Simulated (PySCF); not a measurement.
# Nuclear quadrupole coupling in 2-cyclopenten-1-ol

Compound: 2-cyclopenten-1-ol, C₅H₈O.
Z-matrix (Å and degrees, GFN2-xTB geometry), rows numbered from 1:
```
O 
C   1  1.4144
C   2  1.5073  1  113.99
C   3  1.3208  2  112.12  1   126.94
C   4  1.4972  3  112.42  2     0.43
C   5  1.5371  4  103.77  3    -9.22
H   1  0.9631  2  108.79  3    55.57
H   2  1.1053  1  109.00  3  -122.89
H   3  1.0772  2  121.21  1   -53.22
H   4  1.0769  3  126.15  2   179.01
H   5  1.0912  4  111.79  3  -130.66
H   5  1.0934  4  109.93  3   110.05
H   6  1.0875  2  111.97  1   101.49
H   6  1.0896  2  107.01  1   -17.02
```

Field gradients from the PBE0/pcSseg-1 density (PySCF, non-relativistic), principal values in atomic units, ordered |Vxx| ≤ |Vyy| ≤ |Vzz|:

```csv
atom,Vxx,Vyy,Vzz
O1,0.1508,1.8800,-2.0308
```

Q: Find the asymmetry η = (Vxx − Vyy)/Vzz and the couplings χ = eQV/h (234.96 MHz × Q in barn × V in au), with Q(17O) = −0.0256 b.

A: 
```json
{"atom": "O1", "environment": "alcohol oxygen", "nucleus": "17O", "η": "0.85", "χzz (MHz)": "12.22", "χxx (MHz)": "-0.91", "χyy (MHz)": "-11.31"}
```

The tensor is traceless: Vxx + Vyy + Vzz = 0.

Q: What is Vzz at O1 in SI units (1 au = 9.71736 × 10²¹ V/m²)?

A: -2.0308 au = -19.734 × 10²¹ V/m².

Were the hydrogens deuterons (Q(2H) = 0.00286 b), χzz would run from 185 kHz (H8) to 317 kHz (H7).

One conformer (not necessarily the lowest) at the GFN2-xTB geometry, without solvent, vibrations or thermal averaging. GFN2-xTB bond lengths can be off by several hundredths of an ångström, more for odd bonds, and the gradients follow them. With a basis this small, the couplings can be 20 % off.

The run behind these numbers computed NMR shieldings as well. Hardware: one thread of an Arm Neoverse V1, no GPU (shared host). Cost: 15 s of wall time.
